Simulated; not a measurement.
A made-up structure of C$_{3}$H$_{4}$N (charge +1), closed shell:

C1  (0.786, 1.958, -0.728)
C2  (0.609, 0.812, -0.280)
N3  (0.584, -0.341, 0.182)
C4  (-0.544, -1.133, 0.414)
H5  (0.896, 2.953, -1.120)
H6  (-0.352, -2.093, -0.102)
H7  (0.439, 1.851, 0.268)
H8  (-0.472, -1.462, 1.469)
(Å)

It is relaxed with PBE-D4/def2-SVP and then PBE0-D4/def2-TZVP. Atoms count as bonded within 1.22 times the sum of their covalent radii (H–H: 0.88 Å). The end point is not checked to be a true minimum.

(1) Does its bonding change? (Judge from chemistry; the calculation decides.)

## Answers

(1) Computed: Yes. Formed: none; broken: C2–H7.

Where it ends: The first stage lowers the energy by 4.92 eV in 13 steps. It ends as C₃H₄N ([CH2][C][N][CH2]), total charge +1:
C1  (0.729, 2.086, -0.401)
C2  (0.394, 0.866, -0.115)
N3  (0.083, -0.265, 0.149)
C4  (-0.242, -1.447, 0.426)
H5  (1.025, 2.349, -1.413)
H6  (-0.224, -2.202, -0.357)
H7  (0.716, 2.851, 0.371)
H8  (-0.536, -1.695, 1.444)
(Å)

Labels in which every atom is bracketed show which atoms are joined, not bond orders.

For scale, one of the runs: PBE0-D4/def2-TZVP relaxation, 148 basis functions, launched by `dft run in.yaml --threads 2 --pin off --events-out ev --progress --plain --max-ram 4352MiB`. The run took about 17 s on 2 CPU threads of an Arm Neoverse V2 (shared host).
